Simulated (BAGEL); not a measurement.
# SiNH4 (SMILES [NH][SiH3]): UHF/6-31G(d) (density fitting with qzvpp-jkfit, spherical functions)

What is the vertical doublet–quartet gap of SiNH4 at UHF/6-31G* (density fitting with qzvpp-jkfit, spherical functions)? 

The results are computed with BAGEL 1.2.2.

1 further run of the same task is left out (it didn't finish).

## (1) The structure to begin with

The species is SiNH4 (6 atoms), meant as a doublet with charge 0. As SMILES, `[NH][SiH3]`. The coordinates come from a PBE0-D4/def2-TZVP relaxation.

Bond lengths: N1–Si2 1.753 Å, N1–H3 1.023 Å, Si2–H4 1.491 Å, Si2–H5 1.491 Å, Si2–H6 1.481 Å. Angles: N1–Si2–H4 110.8°, N1–Si2–H5 109.1°, N1–Si2–H6 109.3°, Si2–N1–H3 111.9°, H4–Si2–H5 108.6°, H4–Si2–H6 109.5°, H5–Si2–H6 109.5°.

## (2) A single-point energy at UHF/6-31G(d) (density fitting with qzvpp-jkfit, spherical functions)

Input file hf.json:

```json
{ "bagel" : [

{
  "title" : "molecule",
  "basis" : "6-31gs.json",
  "df_basis" : "qzvpp-jkfit",
  "angstrom" : true,
  "geometry" : [
    { "atom" : "N", "xyz" : [       0.592100,      -0.835200,       0.909500 ] },
    { "atom" : "Si", "xyz" : [      -0.203700,       0.347600,      -0.110000 ] },
    { "atom" : "H", "xyz" : [       0.922800,      -1.640700,       0.372700 ] },
    { "atom" : "H", "xyz" : [      -1.310600,      -0.282300,      -0.885500 ] },
    { "atom" : "H", "xyz" : [       0.789500,       0.911800,      -1.068900 ] },
    { "atom" : "H", "xyz" : [      -0.748100,       1.434800,       0.736200 ] }
  ]
},

{
  "title" : "uhf",
  "nopen" : 1
},

{
  "title" : "print",
  "file" : "orbitals.molden",
  "orbitals" : true
}

]}
```

The basis set 6-31G* is read from a file made from the Basis Set Exchange's data (not shown).

Run with:

```bash
$ BAGEL_NUM_THREADS=1 BAGEL hf.json > hf.out
```

The program printed:

```text
* using 1 threads per process

  ===============================================================
  ===============================================================

  *** Geometry ***

  { "atom" : "N", "xyz" : [      1.118907,     -1.578299,      1.718706 ] },
  { "atom" : "Si", "xyz" : [     -0.384937,      0.656869,     -0.207870 ] },
  { "atom" : "H", "xyz" : [      1.743839,     -3.100474,      0.704301 ] },
  { "atom" : "H", "xyz" : [     -2.476675,     -0.533470,     -1.673352 ] },
  { "atom" : "H", "xyz" : [      1.491939,      1.723052,     -2.019928 ] },
  { "atom" : "H", "xyz" : [     -1.413704,      2.711379,      1.391216 ] },

  Number of auxiliary basis functions:      277

  Since a DF basis is specified, we compute 2- and 3-index integrals:
    o Being stored without compression. Storage requirement is 0.004 GB

  Number of basis functions:       40
  Number of electrons      :       25

    * METHOD: MOLECULE                             0.05

  *** Open-shell HF ***

  === Nuclear Repulsion ===
    56.6744251135

      * DIIS with orbital gradients will be used.

  === UHF iteration (6-31gs.json) ===
      0       -345.36405444          0.07409704           0.01
      1       -345.52018506          0.05196348           0.02
      2       -345.61025105          0.02959888           0.02
      3       -345.64481787          0.00427731           0.02
      4       -345.64779471          0.00080771           0.02
      5       -345.64801701          0.00019788           0.02
      6       -345.64807679          0.00005367           0.02
      7       -345.64809397          0.00002755           0.02
      8       -345.64810076          0.00001650           0.02
      9       -345.64810253          0.00001145           0.02
     10       -345.64810260          0.00000960           0.02
     11       -345.64810268          0.00000761           0.02
     12       -345.64810277          0.00000342           0.02
     13       -345.64810279          0.00000104           0.02
     14       -345.64810279          0.00000059           0.02
     15       -345.64810279          0.00000027           0.02
     16       -345.64810279          0.00000012           0.02
     17       -345.64810279          0.00000007           0.02
     18       -345.64810279          0.00000002           0.02
     19       -345.64810279          0.00000001           0.02
    * SCF iteration converged.

    * S^2 (UHF) is 0.7580

    * Permanent dipole moment:
           (    0.019512,     0.193838,     0.618392) a.u.

    * METHOD: UHF                                  0.36

    * METHOD: PRINT                                0.00

  ===============================================================
```

Wall time 0.58 s (1 thread of Arm Neoverse V2, shared host).

## (3) The quartet

Input file hf.json:

```json
{ "bagel": [

{
  "title": "molecule",
  "basis": "6-31gs.json",
  "df_basis": "qzvpp-jkfit",
  "angstrom": true,
  "geometry": [
    { "atom": "N", "xyz": [       0.592100,      -0.835200,       0.909500 ] },
    { "atom": "Si", "xyz": [      -0.203700,       0.347600,      -0.110000 ] },
    { "atom": "H", "xyz": [       0.922800,      -1.640700,       0.372700 ] },
    { "atom": "H", "xyz": [      -1.310600,      -0.282300,      -0.885500 ] },
    { "atom": "H", "xyz": [       0.789500,       0.911800,      -1.068900 ] },
    { "atom": "H", "xyz": [      -0.748100,       1.434800,       0.736200 ] }
  ]
},

{
  "title": "uhf",
  "charge": 0,
  "nopen": 3
},

{
  "title": "print",
  "file": "orbitals.molden",
  "orbitals": true
}

]}
```

The basis set 6-31G* is read from a file made from the Basis Set Exchange's data (not shown).

Run with:

```bash
$ BAGEL_NUM_THREADS=1 BAGEL hf.json > hf.out
```

The program printed:

```text
* using 1 threads per process

  ===============================================================
  ===============================================================

  *** Geometry ***

  { "atom" : "N", "xyz" : [      1.118907,     -1.578299,      1.718706 ] },
  { "atom" : "Si", "xyz" : [     -0.384937,      0.656869,     -0.207870 ] },
  { "atom" : "H", "xyz" : [      1.743839,     -3.100474,      0.704301 ] },
  { "atom" : "H", "xyz" : [     -2.476675,     -0.533470,     -1.673352 ] },
  { "atom" : "H", "xyz" : [      1.491939,      1.723052,     -2.019928 ] },
  { "atom" : "H", "xyz" : [     -1.413704,      2.711379,      1.391216 ] },

  Number of auxiliary basis functions:      277

  Since a DF basis is specified, we compute 2- and 3-index integrals:
    o Being stored without compression. Storage requirement is 0.004 GB

  Number of basis functions:       40
  Number of electrons      :       25

    * METHOD: MOLECULE                             0.05

  *** Open-shell HF ***

  === Nuclear Repulsion ===
    56.6744251135

      * DIIS with orbital gradients will be used.

  === UHF iteration (6-31gs.json) ===
      0       -345.03470562          0.07209383           0.01
      1       -345.12725002          0.06881716           0.01
      2       -345.17539967          0.06526589           0.01
      3       -345.37707650          0.00873784           0.01
      4       -345.39997197          0.00479695           0.01
      5       -345.40960549          0.00264392           0.01
      6       -345.41090866          0.00133557           0.01
      7       -345.41194466          0.00095739           0.01
      8       -345.41209074          0.00036389           0.01
      9       -345.41216867          0.00019332           0.01
     10       -345.41218816          0.00007388           0.01
     11       -345.41219321          0.00004586           0.01
     12       -345.41219542          0.00002418           0.01
     13       -345.41219586          0.00001098           0.01
     14       -345.41219590          0.00000522           0.01
     15       -345.41219591          0.00000189           0.01
     16       -345.41219591          0.00000090           0.01
     17       -345.41219592          0.00000040           0.01
     18       -345.41219592          0.00000021           0.01
     19       -345.41219592          0.00000010           0.01
     20       -345.41219592          0.00000003           0.01
     21       -345.41219592          0.00000002           0.01
     22       -345.41219592          0.00000001           0.01
     23       -345.41219592          0.00000000           0.01
    * SCF iteration converged.

    * S^2 (UHF) is 3.7650

    * Permanent dipole moment:
           (   -0.488858,     0.712871,    -0.696361) a.u.

    * METHOD: UHF                                  0.39

    * METHOD: PRINT                                0.00

  ===============================================================
```

It took 0.6 s on 1 thread of Arm Neoverse V2, shared host.

## (4) Results

At UHF/6-31G* (density fitting with qzvpp-jkfit, spherical functions):

| quantity | value |
| --- | --- |
| doublet: total energy | -345.64810 Eh |
| doublet: dipole moment | 1.65 D |
| doublet: ⟨S²⟩ | 0.758 |
| quartet: total energy | -345.41220 Eh |
| quartet: dipole moment | 2.82 D |
| quartet: ⟨S²⟩ | 3.765 |
| vertical energy of the quartet above the doublet | 6.419 eV |

At this shape the quartet lies 6.42 eV (148 kcal/mol) above the doublet.
